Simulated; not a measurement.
# BFH4O: reaction (ligand exchange), part 2 of 4

Wanted: the energy profile along the reaction (ligand exchange), from relaxed end points and a band of images. Meant to form: B1–O5, H7–F2; to break: B1–F2, H7–O5. The start is a guess near the saddle point, from which both ends are pulled out.

RKS LDA/def2-SVP. Earlier steps stand in the parts before.

## Step 4: A restrained relaxation towards end B

Springs on the bonds that form and break draw the guess towards this end; the thresholds are loose.

Contents of input.yaml:

```yaml
crystal:
  periodic: [false, false, false]
  atoms:
    - { symbol: B, position_ang: [0.0, 0.0, 0.0] }
    - { symbol: F, position_ang: [0.0, 0.0, 1.67] }
    - { symbol: H, position_ang: [1.0305, 0.0, -0.595] }
    - { symbol: H, position_ang: [-1.0305, 0.0, -0.595] }
    - { symbol: O, position_ang: [0.0715, -1.6212, 0.5392] }
    - { symbol: H, position_ang: [-0.475, -2.2058, -0.077] }
    - { symbol: H, position_ang: [0.0453, -1.0266, 1.5024] }
basis:
  gaussian: { orbitals: def2-SVP }
hamiltonian:
  xc: lda
relax:
  f_tol: 0.15
  max_steps: 25
  restrain:
    - { distance: [0, 4], at: 1.41, k: 30.0 }
    - { distance: [6, 1], at: 0.92, k: 30.0 }
    - { distance: [0, 1], at: 2.52, k: 30.0 }
    - { distance: [6, 4], at: 2.21, k: 30.0 }
output:
  orbitals: {}
```

Command:

```
$ dft run input.yaml --threads 1 --pin off --max-ram 2048MiB --backend cpu --events-out ev --progress --plain --runs-dir out
```

Log:

```text
Warning: RAYON_NUM_THREADS=1 ignored (pool sized by the plan → 1); use --threads N
The last accepted step is kept in <dir> (removed where the run ends without a failure and the disk answers)
Engine: dft, aarch64-unknown-linux-gnu
Functional definition: SPW92
  exchange = slater_x
  correlation = pw_c
677 factors; their error is unknown
mean field evaluation 1: about -5454.9907 eV, gradient 5.0e1 eV
mean field evaluation 2: about -5441.0885 eV, gradient 9.9e1 eV
mean field evaluation 4: about -5459.5623 eV, gradient 4.5e0 eV
mean field evaluation 8: about -5459.5717 eV, gradient 1.4e-1 eV
mean field -5459.57176663 eV, -200.6355617928 hartree, gradient 3.6e-5 eV, S^2 0.000000; 0 other end points of the search recorded, 0 dependent functions left out
the calculation of the forces begins
reference -5459.57179327 eV, -200.6355627720 hartree; 13, 13 occupied and 49, 49 virtual orbitals, 677 factors
relax step   1: F+E_penalty+E_count = -5459.57176663 eV  Δ(F+E_penalty+E_count) = +0.000e0 eV  max|allowed force component| = 5.572e0 eV/Å  E_restraint = 29.83103773 eV  max|allowed force component, restraints' pulls added| = 3.468e1 eV/Å  Δτ_max = 0.0000 Å  (23 SCF iters, accepted)
  distance B 0 - O 4 = 1.7100 Å
  distance H 6 - F 1 = 1.0412 Å
  distance B 0 - F 1 = 1.6700 Å
  distance H 6 - O 4 = 1.1322 Å
these checks for a lower state are left out or cut short: starts, cluster_reference, orbital_swaps, neighbouring_geometries, increment
677 factors; their error is unknown
mean field evaluation 16: about -5458.9647 eV, gradient 2.0e1 eV
mean field -5460.21229257 eV, -200.6591006872 hartree, gradient 1.0e-5 eV, S^2 0.000000; 0 other end points of the search recorded, 0 dependent functions left out
the calculation of the forces begins
reference -5460.21231861 eV, -200.6591016441 hartree; 13, 13 occupied and 49, 49 virtual orbitals, 677 factors
relax step   2: F+E_penalty+E_count = -5460.21229257 eV  Δ(F+E_penalty+E_count) = -6.405e-1 eV  max|allowed force component| = 4.681e0 eV/Å  E_restraint = 13.04027896 eV  max|allowed force component, restraints' pulls added| = 2.069e1 eV/Å  Δτ_max = 0.1907 Å  (31 SCF iters, accepted)
  distance B 0 - O 4 = 1.5799 Å
  distance H 6 - F 1 = 1.0111 Å
  distance B 0 - F 1 = 1.9722 Å
  distance H 6 - O 4 = 1.4805 Å
these checks for a lower state are left out or cut short: starts, cluster_reference, orbital_swaps, neighbouring_geometries, increment
677 factors; their error is unknown
mean field -5460.61299413 eV, -200.6738261978 hartree, gradient 2.0e-5 eV, S^2 0.000000; 0 other end points of the search recorded, 0 dependent functions left out
the calculation of the forces begins
reference -5460.61302069 eV, -200.6738271741 hartree; 13, 13 occupied and 49, 49 virtual orbitals, 677 factors
relax step   3: F+E_penalty+E_count = -5460.61299413 eV  Δ(F+E_penalty+E_count) = -4.007e-1 eV  max|allowed force component| = 3.424e0 eV/Å  E_restraint = 3.44519028 eV  max|allowed force component, restraints' pulls added| = 1.089e1 eV/Å  Δτ_max = 0.1948 Å  (29 SCF iters, accepted)
  distance B 0 - O 4 = 1.4435 Å
  distance H 6 - F 1 = 0.9436 Å
  distance B 0 - F 1 = 2.2523 Å
  distance H 6 - O 4 = 1.8146 Å
these checks for a lower state are left out or cut short: starts, cluster_reference, orbital_swaps, neighbouring_geometries, increment
677 factors; their error is unknown
mean field evaluation 32: about -5460.2000 eV, gradient 1.4e1 eV
mean field -5460.81480005 eV, -200.6812424287 hartree, gradient 2.2e-5 eV, S^2 0.000000; 0 other end points of the search recorded, 0 dependent functions left out
the calculation of the forces begins
reference -5460.81482781 eV, -200.6812434487 hartree; 13, 13 occupied and 49, 49 virtual orbitals, 677 factors
relax step   4: F+E_penalty+E_count = -5460.81480005 eV  Δ(F+E_penalty+E_count) = -2.018e-1 eV  max|allowed force component| = 1.859e0 eV/Å  E_restraint = 0.08363087 eV  max|allowed force component, restraints' pulls added| = 4.034e0 eV/Å  Δτ_max = 0.1946 Å  (30 SCF iters, accepted)
  distance B 0 - O 4 = 1.3519 Å
  distance H 6 - F 1 = 0.9234 Å
  distance B 0 - F 1 = 2.5066 Å
  distance H 6 - O 4 = 2.1652 Å
these checks for a lower state are left out or cut short: starts, cluster_reference, orbital_swaps, neighbouring_geometries, increment
677 factors; their error is unknown
mean field -5460.94273014 eV, -200.6859437727 hartree, gradient 2.4e-5 eV, S^2 0.000000; 0 other end points of the search recorded, 0 dependent functions left out
the calculation of the forces begins
reference -5460.94275718 eV, -200.6859447664 hartree; 13, 13 occupied and 49, 49 virtual orbitals, 677 factors
relax step   5: F+E_penalty+E_count = -5460.94273014 eV  Δ(F+E_penalty+E_count) = -1.279e-1 eV  max|allowed force component| = 9.255e-1 eV/Å  E_restraint = 0.03728885 eV  max|allowed force component, restraints' pulls added| = 1.492e0 eV/Å  Δτ_max = 0.1998 Å  (32 SCF iters, accepted)
  distance B 0 - O 4 = 1.3710 Å
  distance H 6 - F 1 = 0.9385 Å
  distance B 0 - F 1 = 2.5068 Å
  distance H 6 - O 4 = 2.1887 Å
these checks for a lower state are left out or cut short: starts, cluster_reference, orbital_swaps, neighbouring_geometries, increment
677 factors; their error is unknown
mean field -5460.86133088 eV, -200.6829524050 hartree, gradient 1.2e-5 eV, S^2 0.000000; 0 other end points of the search recorded, 0 dependent functions left out
the calculation of the forces begins
reference -5460.86135766 eV, -200.6829533891 hartree; 13, 13 occupied and 49, 49 virtual orbitals, 677 factors
relax step   6: F+E_penalty+E_count = -5460.86133088 eV  Δ(F+E_penalty+E_count) = +8.140e-2 eV  max|allowed force component| = 2.289e0 eV/Å  E_restraint = 0.11428412 eV  max|allowed force component, restraints' pulls added| = 4.381e0 eV/Å  Δτ_max = 0.1968 Å  (32 SCF iters, rejected (line search))
  distance B 0 - O 4 = 1.3850 Å
  distance H 6 - F 1 = 1.0029 Å
  distance B 0 - F 1 = 2.5174 Å
  distance H 6 - O 4 = 2.2210 Å
these checks for a lower state are left out or cut short: starts, cluster_reference, orbital_swaps, neighbouring_geometries, increment
677 factors; their error is unknown
mean field -5460.96673640 eV, -200.6868259864 hartree, gradient 2.0e-5 eV, S^2 0.000000; 0 other end points of the search recorded, 0 dependent functions left out
the calculation of the forces begins
reference -5460.96676348 eV, -200.6868269816 hartree; 13, 13 occupied and 49, 49 virtual orbitals, 677 factors
relax step   7: F+E_penalty+E_count = -5460.96673640 eV  Δ(F+E_penalty+E_count) = -2.401e-2 eV  max|allowed force component| = 7.625e-1 eV/Å  E_restraint = 0.02521632 eV  max|allowed force component, restraints' pulls added| = 6.636e-1 eV/Å  Δτ_max = 0.0984 Å  (26 SCF iters, accepted)
  distance B 0 - O 4 = 1.3771 Å
  distance H 6 - F 1 = 0.9366 Å
  distance B 0 - F 1 = 2.5108 Å
  distance H 6 - O 4 = 2.1945 Å
these checks for a lower state are left out or cut short: starts, cluster_reference, orbital_swaps, neighbouring_geometries, increment
677 factors; their error is unknown
mean field evaluation 64: about -5460.9908 eV, gradient 1.7e-1 eV
mean field -5460.96923796 eV, -200.6869179171 hartree, gradient 1.3e-5 eV, S^2 0.000000; 0 other end points of the search recorded, 0 dependent functions left out
the calculation of the forces begins
reference -5460.96926487 eV, -200.6869189062 hartree; 13, 13 occupied and 49, 49 virtual orbitals, 677 factors
relax step   8: F+E_penalty+E_count = -5460.96923796 eV  Δ(F+E_penalty+E_count) = -2.502e-3 eV  max|allowed force component| = 8.052e-1 eV/Å  E_restraint = 0.02826827 eV  max|allowed force component, restraints' pulls added| = 1.203e0 eV/Å  Δτ_max = 0.0979 Å  (26 SCF iters, rejected (line search))
  distance B 0 - O 4 = 1.3782 Å
  distance H 6 - F 1 = 0.9495 Å
  distance B 0 - F 1 = 2.5187 Å
  distance H 6 - O 4 = 2.2099 Å
these checks for a lower state are left out or cut short: starts, cluster_reference, orbital_swaps, neighbouring_geometries, increment
677 factors; their error is unknown
mean field -5460.97315541 eV, -200.6870618809 hartree, gradient 1.1e-5 eV, S^2 0.000000; 0 other end points of the search recorded, 0 dependent functions left out
the calculation of the forces begins
reference -5460.97318233 eV, -200.6870628699 hartree; 13, 13 occupied and 49, 49 virtual orbitals, 677 factors
relax step   9: F+E_penalty+E_count = -5460.97315541 eV  Δ(F+E_penalty+E_count) = -6.419e-3 eV  max|allowed force component| = 7.577e-1 eV/Å  E_restraint = 0.02127663 eV  max|allowed force component, restraints' pulls added| = 3.219e-1 eV/Å  Δτ_max = 0.0489 Å  (27 SCF iters, accepted)
  distance B 0 - O 4 = 1.3786 Å
  distance H 6 - F 1 = 0.9357 Å
  distance B 0 - F 1 = 2.5129 Å
  distance H 6 - O 4 = 2.1984 Å
these checks for a lower state are left out or cut short: starts, cluster_reference, orbital_swaps, neighbouring_geometries, increment
677 factors; their error is unknown
mean field -5460.97438423 eV, -200.6871070390 hartree, gradient 1.1e-5 eV, S^2 0.000000; 0 other end points of the search recorded, 0 dependent functions left out
the calculation of the forces begins
reference -5460.97441104 eV, -200.6871080243 hartree; 13, 13 occupied and 49, 49 virtual orbitals, 677 factors
relax step  10: F+E_penalty+E_count = -5460.97438423 eV  Δ(F+E_penalty+E_count) = -1.229e-3 eV  max|allowed force component| = 9.297e-1 eV/Å  E_restraint = 0.01789630 eV  max|allowed force component, restraints' pulls added| = 8.400e-2 eV/Å  Δτ_max = 0.0500 Å  (25 SCF iters, accepted)
  distance B 0 - O 4 = 1.3801 Å
  distance H 6 - F 1 = 0.9345 Å
  distance B 0 - F 1 = 2.5146 Å
  distance H 6 - O 4 = 2.2022 Å
677 factors; their error is unknown
mean field evaluation 96: about -5460.9744 eV, gradient 4.4e-4 eV
mean field -5460.97438423 eV, -200.6871070390 hartree, gradient 1.1e-5 eV, S^2 0.000000; 1 other end points of the search recorded, 0 dependent functions left out
the calculation of the forces begins
reference -5460.97441104 eV, -200.6871080243 hartree; 13, 13 occupied and 49, 49 virtual orbitals, 677 factors
Total energy: -5460.97441104 eV, -200.6871080243 hartree
Atom 0 at     0.031517    -0.421440    -0.378397 Å, force     0.045108    -0.839180     0.363723 eV/Å
Atom 1 at    -0.128699     0.069619     2.082550 Å, force    -0.156459     0.278215    -0.104666 eV/Å
Atom 2 at     1.073947     0.201632    -0.448546 Å, force     0.011230    -0.003563     0.011140 eV/Å
Atom 3 at    -1.055043     0.022654    -0.715440 Å, force    -0.000239     0.000904     0.009471 eV/Å
Atom 4 at     0.154546    -1.746916    -0.014142 Å, force    -0.095325     0.929700    -0.013135 eV/Å
Atom 5 at    -0.704351    -2.213407    -0.035434 Å, force     0.036119     0.042187    -0.011447 eV/Å
Atom 6 at     0.269882    -0.765742     1.954010 Å, force     0.159566    -0.408263    -0.255087 eV/Å
Dipole moment:    -0.171268    -0.471489     0.016361 e Å
```

Run time: 12 s. Hardware: 1 thread of Arm Neoverse V1, shared host; peak memory 0.12 GiB.

Relaxation path:

```csv
step,energy from step 1 (eV),largest force component (eV/Å)
1,0.0000,5.5721
2,-0.6405,4.6805
3,-1.0412,3.4241
4,-1.2430,1.8586
5,-1.3710,0.9255
6x,-1.2896,2.2890
7,-1.3950,0.7625
8x,-1.3975,0.8052
9,-1.4014,0.7577
10,-1.4026,0.9297
```

Step 1 is the start. 2 steps were tried and not accepted (6, 8; marked x where the table lists them). Energies and forces in the table leave out the springs, which the log lists apart; the run stops on the force with the springs' pull added.

After: Bond lengths: B1–H3 1.216 Å, B1–H4 1.221 Å, B1–O5 1.380 Å, O5–H6 0.978 Å, F2–H7 0.934 Å. Angles: H3–B1–H4 124.1°, H3–B1–O5 115.5°, H4–B1–O5 120.1°, B1–O5–H6 112.0°.

Pairs that crossed the distance rule for bonds on the way: moved apart B1–F2, O5–H7.

## Step 5: End point B

It starts where the restrained run ended.

Contents of input.yaml:

```yaml
crystal:
  periodic: [false, false, false]
  atoms:
    - { symbol: B, position_ang: [0.031517, -0.42144, -0.378397] }
    - { symbol: F, position_ang: [-0.128699, 0.069619, 2.08255] }
    - { symbol: H, position_ang: [1.073947, 0.201632, -0.448546] }
    - { symbol: H, position_ang: [-1.055043, 0.022654, -0.71544] }
    - { symbol: O, position_ang: [0.154546, -1.746916, -0.014142] }
    - { symbol: H, position_ang: [-0.704351, -2.213407, -0.035434] }
    - { symbol: H, position_ang: [0.269882, -0.765742, 1.95401] }
basis:
  gaussian: { orbitals: def2-SVP }
hamiltonian:
  xc: lda
relax:
  f_tol: 0.03
  max_steps: 50
```

Command:

```
$ dft run input.yaml --threads 1 --pin off --max-ram 2048MiB --backend cpu --events-out ev --progress --plain --runs-dir out
```

Log, shortened:

```text
Warning: RAYON_NUM_THREADS=1 ignored (pool sized by the plan → 1); use --threads N
[...]
Functional definition: SPW92
[...]
677 factors; their error is unknown
[...]
mean field -5460.97439941 eV, -200.6871075971 hartree, gradient 7.3e-5 eV, S^2 0.000000; 0 other end points of the search recorded, 0 dependent functions left out
[...]
reference -5460.97442611 eV, -200.6871085782 hartree; 13, 13 occupied and 49, 49 virtual orbitals, 677 factors
[...]
Atom 2 at     1.082741     0.234178    -0.389496 Å, force     0.000303    -0.000871     0.001273 eV/Å
Atom 3 at    -1.041107     0.034987    -0.575266 Å, force    -0.000167     0.001298     0.001314 eV/Å
Atom 4 at     0.177806    -1.703956     0.190741 Å, force     0.001483     0.004025    -0.000908 eV/Å
Atom 5 at    -0.656493    -2.195553     0.068846 Å, force    -0.000917    -0.001936     0.002640 eV/Å
Atom 6 at     0.112969    -0.919758     1.597275 Å, force    -0.001311     0.004153     0.000330 eV/Å
Dipole moment:    -0.259905    -0.431349     0.112690 e Å
```

Wall time 17 s (1 thread of Arm Neoverse V1, shared host); peak memory 0.12 GiB.

Step by step:

```csv
step,energy from step 1 (eV),largest force component (eV/Å)
1,0.0000,0.9297
2,-0.0814,0.4061
3,-0.0985,0.6844
4,-0.1119,0.5932
5,-0.1187,0.1980
6,-0.1212,0.0712
7,-0.1249,0.0934
8,-0.1295,0.1264
9,-0.1307,0.0718
10,-0.1311,0.0398
11,-0.1313,0.0638
12,-0.1314,0.0344
13,-0.1314,0.0595
14x,-0.1314,0.0257
15,-0.1315,0.0067
```

Step 1 is the start. 1 step was tried and not accepted (14; marked x where the table lists them).

After: Bond lengths: B1–H3 1.216 Å, B1–H4 1.221 Å, B1–O5 1.409 Å, O5–H6 0.976 Å, F2–H7 0.984 Å. Angles: H3–B1–H4 122.9°, H3–B1–O5 115.0°, H4–B1–O5 118.1°, B1–O5–H6 111.8°.

## Step 6: Nudged elastic band

crystal.atoms is end A as relaxed above, and neb.final_atoms is end B, turned to lie on A. With 5 inner images the band has 7 in all. The start path is listed, through a guess of the saddle.

Contents of input.yaml:

```yaml
crystal:
  periodic: [false, false, false]
  atoms:
    - { symbol: B, position_ang: [0.025328, -0.066766, 0.077324] }
    - { symbol: F, position_ang: [-0.166742, 0.40842, 1.359479] }
    - { symbol: H, position_ang: [1.114765, 0.211508, -0.414826] }
    - { symbol: H, position_ang: [-0.976589, -0.030857, -0.644597] }
    - { symbol: O, position_ang: [0.139807, -1.691849, 0.408676] }
    - { symbol: H, position_ang: [-0.759718, -2.057496, 0.271911] }
    - { symbol: H, position_ang: [0.264949, -1.62656, 1.386634] }
basis:
  gaussian: { orbitals: def2-SVP }
hamiltonian:
  xc: lda
neb:
  order_check: false
  images: 5
  f_tol: 0.05
  max_iterations: 60
  final_atoms:
    - { symbol: B, position_ang: [0.04764889, -0.36004215, -0.16109735] }
    - { symbol: F, position_ang: [-0.0319948, 0.07348854, 1.68606933] }
    - { symbol: H, position_ang: [1.10942913, 0.17212756, -0.42261168] }
    - { symbol: H, position_ang: [-1.02223781, 0.04964055, -0.5835802] }
    - { symbol: O, position_ang: [0.13770461, -1.71548954, 0.21346919] }
    - { symbol: H, position_ang: [-0.71583257, -2.17771664, 0.11148287] }
    - { symbol: H, position_ang: [0.11708254, -0.89560832, 1.60086883] }
  initial_path:
    images:
      - { positions_ang: [[0.025328, -0.066766, 0.077324], [-0.166742, 0.40842, 1.359479], [1.114765, 0.211508, -0.414826], [-0.976589, -0.030857, -0.644597], [0.139807, -1.691849, 0.408676], [-0.759718, -2.057496, 0.271911], [0.264949, -1.62656, 1.386634]] }
      - { positions_ang: [[0.02129202, -0.04568805, 0.04995771], [-0.10813171, 0.27507621, 1.46137849], [1.09151831, 0.13229301, -0.47557666], [-0.98960635, -0.01704525, -0.63054394], [0.11135961, -1.66851879, 0.45448226], [-0.67342768, -2.10533525, 0.1588199], [0.18879582, -1.42438188, 1.42608323]] }
      - { positions_ang: [[0.01725603, -0.02461009, 0.02259142], [-0.04952143, 0.14173242, 1.56327798], [1.06827161, 0.05307802, -0.53632732], [-1.0026237, -0.0032335, -0.61649087], [0.08291222, -1.64518858, 0.50028853], [-0.58713737, -2.15317451, 0.0457288], [0.11264263, -1.22220376, 1.46553246]] }
      - { positions_ang: [[0.01322005, -0.00353214, -0.00477487], [0.00908886, 0.00838863, 1.66517747], [1.04502492, -0.02613697, -0.59707798], [-1.01564105, 0.01057825, -0.60243781], [0.05446483, -1.62185837, 0.54609479], [-0.50084705, -2.20101376, -0.0673623], [0.03648945, -1.02002565, 1.5049817]] }
      - { positions_ang: [[0.02469633, -0.12236881, -0.05688236], [-0.00460569, 0.0300886, 1.67214142], [1.06649299, 0.0399512, -0.53892255], [-1.01783997, 0.02359902, -0.59615194], [0.08221142, -1.65306876, 0.43521959], [-0.57250889, -2.19324805, -0.00774724], [0.06335381, -0.9785532, 1.53694407]] }
      - { positions_ang: [[0.03617261, -0.24120548, -0.10898985], [-0.01830024, 0.05178857, 1.67910537], [1.08796106, 0.10603938, -0.48076711], [-1.02003889, 0.03661978, -0.58986607], [0.10995802, -1.68427915, 0.32434439], [-0.64417073, -2.18548235, 0.05186781], [0.09021818, -0.93708076, 1.56890645]] }
      - { positions_ang: [[0.04764889, -0.36004215, -0.16109735], [-0.0319948, 0.07348854, 1.68606933], [1.10942913, 0.17212756, -0.42261168], [-1.02223781, 0.04964055, -0.5835802], [0.13770461, -1.71548954, 0.21346919], [-0.71583257, -2.17771664, 0.11148287], [0.11708254, -0.89560832, 1.60086883]] }
```

Command:

```
$ dft run input.yaml --threads 1 --pin off --max-ram 2048MiB --backend cpu --events-out ev --progress --plain --runs-dir out
```

Log, shortened:

```text
Warning: RAYON_NUM_THREADS=1 ignored (pool sized by the plan → 1); use --threads N
[...]
Functional definition: SPW92
[...]
677 factors; their error is unknown
[...]
mean field -5461.68474605 eV, -200.7132123543 hartree, gradient 4.0e-5 eV, S^2 0.000000; 0 other end points of the search recorded, 0 dependent functions left out
[...]
reference -5461.68477374 eV, -200.7132133720 hartree; 13, 13 occupied and 49, 49 virtual orbitals, 677 factors
677 factors; their error is unknown
[...]
Atom 3 at    -1.019219     0.051365    -0.561462 Å, force    -0.001425    -0.000217    -0.000284 eV/Å
Atom 4 at     0.145109    -1.710553     0.264508 Å, force    -0.018804    -0.012746     0.014087 eV/Å
Atom 5 at    -0.697575    -2.181292     0.118592 Å, force     0.016627     0.006605    -0.000609 eV/Å
Atom 6 at     0.086386    -0.940237     1.540369 Å, force     0.001218    -0.018837    -0.013009 eV/Å
Dipole moment:    -0.285499    -0.409361     0.150703 e Å
this run last wrote the band of iteration 11 to <dir>
```

Wall time 48 s (1 thread of Arm Neoverse V1, shared host); peak memory 0.1 GiB.

[end of part 2 of 4]
